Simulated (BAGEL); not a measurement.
# CH3AlCl (SMILES [CH3][Al][Cl]): UHF/6-31G(d) (density fitting with qzvpp-jkfit, spherical functions)

What is the energy change on altering one bond length of CH3AlCl at UHF/6-31G* (density fitting with qzvpp-jkfit, spherical functions)? 

Program for the calculation: BAGEL 1.2.2.

2 further runs of the same task are left out: 2 set aside as unsound or not needed.

### Step 1. The molecule

CH3AlCl: 6 atoms, total charge 0, spin state doublet. As SMILES, `[CH3][Al][Cl]`. The coordinates come from a PBE0-D4/def2-TZVP relaxation.

Bond lengths: C1–Al2 1.964 Å, Al2–Cl3 2.122 Å, C1–H4 1.093 Å, C1–H5 1.094 Å, C1–H6 1.094 Å. Angles: C1–Al2–Cl3 117.4°, Al2–C1–H4 110.2°, Al2–C1–H5 110.4°, Al2–C1–H6 110.4°, H4–C1–H5 109.1°, H4–C1–H6 109.1°, H5–C1–H6 107.5°.

### Step 2. The energy at UHF/6-31G(d) (density fitting with qzvpp-jkfit, spherical functions)

The input, calc.json:

```json
{ "bagel" : [

{
  "title" : "molecule",
  "basis" : "6-31gs.json",
  "df_basis" : "qzvpp-jkfit",
  "angstrom" : true,
  "geometry" : [
    { "atom" : "C", "xyz" : [      -0.441400,       0.449000,      -0.287200 ] },
    { "atom" : "Al", "xyz" : [       0.123100,      -1.352900,       0.254500 ] },
    { "atom" : "Cl", "xyz" : [       2.028600,      -1.546300,       1.168800 ] },
    { "atom" : "H", "xyz" : [       0.335300,       1.177300,      -0.041400 ] },
    { "atom" : "H", "xyz" : [      -1.368200,       0.727800,       0.222100 ] },
    { "atom" : "H", "xyz" : [      -0.635200,       0.481000,      -1.363100 ] }
  ]
},

{ "title" : "uhf", "nopen" : 1 },

{ "title" : "print", "file" : "orbitals.molden", "orbitals" : true }

]}
```

The basis set 6-31G* is read from a file made from the Basis Set Exchange's data (not shown).

The run is started by

```bash
$ BAGEL_NUM_THREADS=1 BAGEL calc.json > calc.out
```

The log of the run:

```text
* using 1 threads per process

  ===============================================================
  ===============================================================

  *** Geometry ***

  { "atom" : "C", "xyz" : [     -0.834125,      0.848487,     -0.542729 ] },
  { "atom" : "Al", "xyz" : [      0.232625,     -2.556610,      0.480935 ] },
  { "atom" : "Cl", "xyz" : [      3.833498,     -2.922084,      2.208712 ] },
  { "atom" : "H", "xyz" : [      0.633625,      2.224775,     -0.078235 ] },
  { "atom" : "H", "xyz" : [     -2.585523,      1.375343,      0.419708 ] },
  { "atom" : "H", "xyz" : [     -1.200354,      0.908958,     -2.575886 ] },

  Number of auxiliary basis functions:      385

  Since a DF basis is specified, we compute 2- and 3-index integrals:
    o Being stored without compression. Storage requirement is 0.010 GB

  Number of basis functions:       56
  Number of electrons      :       39

    * METHOD: MOLECULE                             0.13

  *** Open-shell HF ***

  === Nuclear Repulsion ===
   116.1503370439

      * DIIS with orbital gradients will be used.

  === UHF iteration (6-31gs.json) ===
      0       -740.94180883          0.02950952           0.05
      1       -741.02731241          0.01241704           0.05
      2       -741.04228958          0.00557249           0.05
      3       -741.04548149          0.00120871           0.05
      4       -741.04629492          0.00038736           0.05
      5       -741.04640395          0.00018129           0.05
      6       -741.04644420          0.00005916           0.05
      7       -741.04645141          0.00002837           0.05
      8       -741.04645378          0.00000772           0.05
      9       -741.04645394          0.00000259           0.05
     10       -741.04645397          0.00000110           0.05
     11       -741.04645398          0.00000050           0.05
     12       -741.04645398          0.00000024           0.05
     13       -741.04645398          0.00000009           0.05
     14       -741.04645398          0.00000006           0.05
     15       -741.04645398          0.00000003           0.05
     16       -741.04645398          0.00000001           0.05
     17       -741.04645398          0.00000000           0.05
    * SCF iteration converged.

    * S^2 (UHF) is 0.7554

    * Permanent dipole moment:
           (    0.877470,    -0.169696,     0.433541) a.u.

    * METHOD: UHF                                  1.03

    * METHOD: PRINT                                0.01

  ===============================================================
```

It took 1.3 s on 1 thread of Arm Neoverse V1, shared host.

### Step 3. The distorted shape at the same level

The input, input.json:

```json
{ "bagel" : [

{
  "title" : "molecule",
  "basis" : "6-31gs.json",
  "df_basis" : "qzvpp-jkfit",
  "angstrom" : true,
  "geometry" : [
    { "atom" : "C", "xyz" : [      -0.412336,       0.444201,      -0.125850 ] },
    { "atom" : "Al", "xyz" : [       0.152164,      -1.357699,       0.415850 ] },
    { "atom" : "Cl", "xyz" : [       2.057664,      -1.551099,       1.330150 ] },
    { "atom" : "H", "xyz" : [       0.364364,       1.172501,       0.119950 ] },
    { "atom" : "H", "xyz" : [      -1.339136,       0.723001,       0.383450 ] },
    { "atom" : "H", "xyz" : [      -0.635200,       0.481000,      -1.363100 ] }
  ]
},

{ "title" : "uhf", "nopen" : 1 },

{ "title" : "print", "file" : "orbitals.molden", "orbitals" : true }

]}
```

The basis set 6-31G* is read from a file made from the Basis Set Exchange's data (not shown).

The run is started by

```bash
$ BAGEL_NUM_THREADS=1 BAGEL input.json > input.out
```

The log of the run:

```text
* using 1 threads per process

  ===============================================================
  ===============================================================

  *** Geometry ***

  { "atom" : "C", "xyz" : [     -0.779202,      0.839418,     -0.237822 ] },
  { "atom" : "Al", "xyz" : [      0.287548,     -2.565679,      0.785843 ] },
  { "atom" : "Cl", "xyz" : [      3.888421,     -2.931152,      2.513619 ] },
  { "atom" : "H", "xyz" : [      0.688548,      2.215706,      0.226673 ] },
  { "atom" : "H", "xyz" : [     -2.530600,      1.366274,      0.724615 ] },
  { "atom" : "H", "xyz" : [     -1.200354,      0.908958,     -2.575886 ] },

  Number of auxiliary basis functions:      385

  Since a DF basis is specified, we compute 2- and 3-index integrals:
    o Being stored without compression. Storage requirement is 0.010 GB

  Number of basis functions:       56
  Number of electrons      :       39

    * METHOD: MOLECULE                             0.13

  *** Open-shell HF ***

  === Nuclear Repulsion ===
   115.5529677597

      * DIIS with orbital gradients will be used.

  === UHF iteration (6-31gs.json) ===
      0       -740.93091266          0.02879656           0.05
      1       -741.01325741          0.01214790           0.05
      2       -741.02804645          0.00576069           0.05
      3       -741.03136798          0.00125962           0.05
      4       -741.03226939          0.00042675           0.05
      5       -741.03239846          0.00019757           0.05
      6       -741.03244751          0.00006047           0.05
      7       -741.03245550          0.00002838           0.05
      8       -741.03245802          0.00000796           0.05
      9       -741.03245820          0.00000259           0.05
     10       -741.03245823          0.00000112           0.05
     11       -741.03245824          0.00000052           0.05
     12       -741.03245825          0.00000025           0.05
     13       -741.03245825          0.00000011           0.05
     14       -741.03245825          0.00000007           0.05
     15       -741.03245825          0.00000004           0.05
     16       -741.03245825          0.00000002           0.05
     17       -741.03245825          0.00000000           0.05
    * SCF iteration converged.

    * S^2 (UHF) is 0.7553

    * Permanent dipole moment:
           (    0.861305,    -0.158239,     0.384583) a.u.

    * METHOD: UHF                                  1.02

    * METHOD: PRINT                                0.01

  ===============================================================
```

Wall time 1.3 s (1 thread of Arm Neoverse V1, shared host).

### Step 4. Summary of results

Level: UHF/6-31G* (density fitting with qzvpp-jkfit, spherical functions).

| quantity | value |
| --- | --- |
| first shape: total energy | -741.04645 Eh |
| first shape: dipole moment | 2.52 D |
| first shape: ⟨S²⟩ | 0.755 |
| distorted shape: total energy | -741.03246 Eh |
| distorted shape: dipole moment | 2.43 D |
| distorted shape: ⟨S²⟩ | 0.755 |
| energy change with the C1–H6 bond stretched from 1.094 to 1.258 Å | 0.381 eV |

**Reading.** With the C1–H6 bond stretched from 1.094 to 1.258 Å the energy rises by 0.38 eV (8.8 kcal/mol). The first shape isn't relaxed at this level, so the change isn't measured from a minimum.
